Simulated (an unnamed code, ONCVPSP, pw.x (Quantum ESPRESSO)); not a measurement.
**mercury (Hg): does the ONCV potential hold in the solid?**

Hg (Z = 80), optimised norm-conserving Vanderbilt (ONCV), made with ONCVPSP 4.0.1.1 (patched build) (PBE, scalar-relativistic). Core [Kr] 4d10 4f14, reference 5s2 5p6 5d10 6s1 6p1. Waves: 5s+6s: rc 1.45 bohr, ncon 4, nbas 8, qcut 7.4 1/bohr, 3 projectors, debl 0.25 Ha; 5p+6p: rc 1.70 bohr, ncon 4, nbas 8, qcut 9.3 1/bohr, 2 projectors; 5d: rc 1.40 bohr, ncon 3, nbas 6, qcut 8 1/bohr, 2 projectors, debl 0.9 Ha; f scattering state at 0.03 Ha: rc 1.65 bohr, ncon 4, nbas 7, qcut 5.8 1/bohr, 2 projectors, debl 3.5 Ha. Local part: polynomial inside 0.95 bohr (lpopt 4, dvloc0 1 Ha). Core correction: polynomial model core, fcfact 0.7.

In the s channel the program set the typed energies aside and used -4.426, -0.308, 0.250 Ha.

Atomic tests: cutoffs needed: 23 Ha and 30 Ha (the cutoffs (Ha) at which the residual kinetic energy of the hardest occupied pseudo-wave falls to 1 and 0.1 mHa per electron) The cutoffs count occupied waves only; projector 2 of the f channel, the hardest unoccupied one, needs 77 Ha at the loose tolerance.; ghost test: ghosts flagged at negative energy: s at -4990.8 eV; GHOST(+) flagged for s at 522.7 eV; a true bound ghost makes a file unfit for plane-wave use; largest excitation error: -13 meV (all-electron minus pseudo) for 5s2 5p6 5d10 6s0 6p0, out of 4 test configurations.

Crystal test: bcc Hg in pw.x 7.5, no spin, 12³ k-points, Fermi–Dirac smearing 0.01 Ry, cutoffs 70/280 Ry. The reference is all-electron LAPW (unnamed code) with the same functional, mesh and smearing; V0 and B0 come from Birch–Murnaghan fits to the pressures at five volumes. Errors are pseudo minus all-electron; Δ is the rms difference of the E(V) curves that follow from these fits, minima aligned, over ±6 % about the mean V0. Mesh and smearing are coarse, so the numbers serve the comparison and aren't converged zero-temperature values; the lattice is a test structure that the element need not adopt.

All-electron: a0 = 3.875 Å (V0 = 29.09 Å³/atom), B0 = 8.9 GPa.

**Question.** How far does the potential miss the all-electron equation of state?

**Answer.** converged, but broken (pressure over 100 GPa off). The pressure does not cross zero within the volumes sampled, so no fit is given. Note: ghosts flagged at negative energy: s at -4990.8 eV; GHOST(+) flagged for s at 522.7 eV. A true bound ghost makes a file unfit for plane-wave use. A pressure error of this size marks a broken potential; the numbers have no physical meaning.

```json
{"V (Å³/atom)": "27.341", "P all-electron (GPa)": "0.77", "P pseudo (GPa)": "-1748.92"}
{"V (Å³/atom)": "28.061", "P all-electron (GPa)": "0.39", "P pseudo (GPa)": "-1702.30"}
{"V (Å³/atom)": "28.780", "P all-electron (GPa)": "0.10", "P pseudo (GPa)": "-1659.12"}
{"V (Å³/atom)": "29.500", "P all-electron (GPa)": "-0.11", "P pseudo (GPa)": "-1615.66"}
{"V (Å³/atom)": "30.219", "P all-electron (GPa)": "-0.27", "P pseudo (GPa)": "-1574.26"}
```

**Question.** At the middle volume, how do free energy and pressure move when the wave cutoff is lowered (ecutrho kept at four times it)?

**Answer.**

```tsv
cutoff (Ry)	shift of F (meV/atom)	shift of P (GPa)
32	+1536029.5	-3255.94
42	+1000687.0	-7611.02
56	+284108.1	-6079.48
```

Input at the middle volume:

```
&control
  calculation='scf', prefix='x', pseudo_dir='./', outdir='./tmp', tstress=.true., disk_io='none'
/
&system
  ibrav=0, nat=1, ntyp=1, ecutwfc=70, ecutrho=280, nbnd=18,
  occupations='smearing', smearing='fd', degauss=0.01
/
&electrons
  conv_thr=1e-09, mixing_beta=0.4, electron_maxstep=70
/
ATOMIC_SPECIES
Hg 1.0 Hg.UPF
CELL_PARAMETERS angstrom
  -1.93053168 1.93053168 1.93053168
  1.93053168 -1.93053168 1.93053168
  1.93053168 1.93053168 -1.93053168
ATOMIC_POSITIONS crystal
Hg 0.0000 0.0000 0.0000
K_POINTS automatic
12 12 12 0 0 0
```

```bash
pw.x < Hg.scf.in > Hg.scf.out
```

Lines of the output:

```
Message from routine setup:
     using ibrav=0 with symmetry is DISCOURAGED, use correct ibrav instead
     lattice parameter (alat)  =       6.3188  a.u.
     unit-cell volume          =     194.2171 (a.u.)^3
     number of electrons       =        20.00
     number of Kohn-Sham states=           18
     kinetic-energy cutoff     =      70.0000  Ry
     charge density cutoff     =     280.0000  Ry
     scf convergence threshold =      1.0E-09
     Exchange-correlation= PBE
     number of k points=    72  Fermi-Dirac smearing, width (Ry)=  0.0100
     iteration #  1     ecut=    70.00 Ry     beta= 0.40
     total energy              =    -508.77939115 Ry
     estimated scf accuracy    <       6.68262317 Ry
     iteration #  2     ecut=    70.00 Ry     beta= 0.40
     total energy              =    -508.46896020 Ry
     estimated scf accuracy    <       1.78965290 Ry
     iteration #  3     ecut=    70.00 Ry     beta= 0.40
     total energy              =    -508.18229441 Ry
     estimated scf accuracy    <       0.44754610 Ry
     iteration #  4     ecut=    70.00 Ry     beta= 0.40
     total energy              =    -508.20344204 Ry
     estimated scf accuracy    <       0.01024274 Ry
     iteration #  5     ecut=    70.00 Ry     beta= 0.40
     total energy              =    -508.20351682 Ry
     estimated scf accuracy    <       0.00055175 Ry
     iteration #  6     ecut=    70.00 Ry     beta= 0.40
     total energy              =    -508.20361243 Ry
     estimated scf accuracy    <       0.00000638 Ry
     iteration #  7     ecut=    70.00 Ry     beta= 0.40
     total energy              =    -508.20361087 Ry
     estimated scf accuracy    <       0.00000298 Ry
     iteration #  8     ecut=    70.00 Ry     beta= 0.40
     the Fermi energy is     8.8273 ev
!    total energy              =    -508.20361136 Ry
     estimated scf accuracy    <          6.2E-10 Ry
     smearing contrib. (-TS)   =      -0.01188555 Ry
     The total energy is F=E-TS. E is the sum of the following terms:
     one-electron contribution =    -291.77871798 Ry
     hartree contribution      =      98.50103457 Ry
     xc contribution           =    -115.40429837 Ry
     ewald contribution        =    -199.50974404 Ry
     convergence has been achieved in   8 iterations
          total   stress  (Ry/bohr**3)                   (kbar)     P=   -16591.25
     Message from routine punch:
     Nothing written, as per user request (disk_io='none')
```

The run at the middle volume (72 k-points, 8 iterations) took about 58 s on one core of a shared host (Neoverse-N1, 64 threads, 124 GiB, load 58).
